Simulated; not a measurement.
We consider tetragonal perovskite KNbO3 (high-temperature phase), described by LDA (plane waves, PAW).

Run with plane-wave cutoff 520 eV, 8×8×8 k mesh, Fermi–Dirac smearing 0.01 eV, no spin polarisation, scalar-relativistic PAW data made under PBE.

Cell (relaxed at this level):

KNbO3 has the tetragonal space group P4mm (No. 99), Pearson symbol tP5. Lattice parameters: a = b = 3.9429 Å, c = 3.9950 Å, α = β = γ = 90.00°. K on 1b is surrounded by 12 O at 2.748–2.866 Å (cuboctahedral). Nb on 1a has 1 O at 1.874 Å and 4 O at 1.976 Å and 1 O at 2.121 Å (octahedral). O1 on 2c has 2 Nb at 1.976 Å and 4 K at 2.748–2.866 Å (octahedral). O2 on 1a has 1 Nb at 1.874 Å and 1 Nb at 2.121 Å and 4 K at 2.789 Å (octahedral). (Neighbours: up to the widest gap in distance over summed covalent radii, below 1.35, at either atom; cation-cation and far metal-metal contacts left out.)

### Question
What does this level give for the band gap and smallest direct gap on the k points sampled?

### Answer

band gap: 1.58 eV
smallest direct gap on the k points sampled: 2.42 eV

Note: held by symmetry at 0 K, a high-temperature phase can be a saddle point.

Spin–orbit coupling is not included.
